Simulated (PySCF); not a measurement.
Mapped SMILES: `[CH3:1][O:2][CH2:3][CH2:4][OH:5]`. Each H is labelled by its parent atom.

GIAO PBE0/pcSseg-1 shifts (PySCF, gas phase, non-relativistic, equivalent atoms averaged), each against references optimised in the same way as the molecule (TMS, H2O).

On the GFN2-xTB geometry: C3 79.4, C4 66.9, C1 61.8, O5 28.3, O2 18.6, H(C4) 3.96, H(C1) 3.58, H(C3) 3.42, H(O5) 1.46 ppm.

Question: What changes on the PBE0-D3(BJ)/def2-SVP geometry?

Answer: 
| atoms | δ (ppm) | change |
| --- | --- | --- |
| C3 | 75.6 | -3.8 |
| C4 | 63.0 | -3.9 |
| C1 | 59.6 | -2.2 |
| O5 | 24.4 | -3.9 |
| O2 | 14.8 | -3.8 |
| H(C4) | 3.61 | -0.35 |
| H(C1) | 3.36 | -0.22 |
| H(C3) | 3.12 | -0.30 |
| H(O5) | 1.32 | -0.14 |

Bonds between heavy atoms that differ most (equivalent bonds averaged): C3–C4 1.528 → 1.511 Å, O2–C3 1.412 → 1.402 Å, C1–O2 1.403 → 1.394 Å, C4–O5 1.402 → 1.397 Å. Mean change of bonds to hydrogen: C–H +0.010 Å, O–H +0.001 Å.

Of two timed runs behind this (PBE0/pcSseg-1 NMR shielding; inputs of 13 atoms), the shorter took 8.8 s of wall time and the longer 10 s, on one thread of Intel Xeon Platinum 8488C (where recorded). Some hosts were shared with other jobs, which can slow a run.
